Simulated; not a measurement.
Worked example: correlation energy of HSi–CH$_{3}$⁺, doublet

Geometry: that of the HSi–CH3, triplet, kept fixed.

```xyz
6

Si    0.0000   -0.0864    0.6465
C     0.0000    0.0792   -1.2307
H     0.0000    1.1488    1.4809
H     0.0000   -0.9111   -1.6895
H     0.8908    0.6131   -1.5698
H    -0.8908    0.6131   -1.5698
```

Basis cc-pVTZ. Correlated methods freeze the noble-gas cores, which leaves 11 electrons in 114 orbitals. Prefix R: restricted or restricted open-shell reference; prefix U: unrestricted.

Full CI isn't at hand for all of this; UCCSDT(Q) serves as the reference, and is uncertain by about the last step of the cluster series.

Runs differ by some tens of microhartree through their thresholds and, for an open shell, their frozen cores, so steps under 0.03 kcal/mol mean nothing.

```json
{"level": "UHF", "total energy (hartree)": "-328.825744"}
{"level": "UMP2", "total energy (hartree)": "-329.076855"}
{"level": "UCCSD", "total energy (hartree)": "-329.107202"}
{"level": "UCCSD(T)", "total energy (hartree)": "-329.117270"}
{"level": "UCCSDT", "total energy (hartree)": "-329.118190"}
{"level": "UCCSDT(Q)", "total energy (hartree)": "-329.118597"}
```

Problem. What is the correlation energy at UCCSDT(Q), and what share of it do UMP2 and UCCSDT recover?

Solution. E(corr) = -329.118597 − (-328.825744) = -0.292853 hartree = -7.969 eV. UMP2: -0.251111 / -0.292853 = 85.75 %. UCCSDT: -0.292446 / -0.292853 = 99.86 %.

Problem. By how many kcal/mol does UCCSD(T) miss UCCSDT(Q) (1 hartree = 627.509 kcal/mol), and which steps make up the rest?

Solution. -329.117270 − (-329.118597) = 0.001327 hartree = 0.83 kcal/mol. Steps: UCCSDT − UCCSD(T) = -0.58, UCCSDT(Q) − UCCSDT = -0.26 kcal/mol. Differences between like states or geometries often cancel part of this.

Cost: 72 timed runs behind this (inputs of 6 atoms) took 0.97 s to 1.8 min of wall time each (median 8.8 s), on 1 to 2 threads of AMD EPYC 7R13, plus one NVIDIA H100 GPU for 66 of the runs. Of these: CCSD(T)/cc-pVTZ (10 runs), 5.5 to 25 s each on 1 to 2 threads, plus one NVIDIA H100 GPU for 9 of the runs; CCSDT(Q)/cc-pVTZ (10 runs), 20 s to 1.8 min each on one NVIDIA H100 GPU, with 2 threads. Each time covers all that its run computed. The hosts and some GPUs were shared, so the times are rough. The program was a development build.
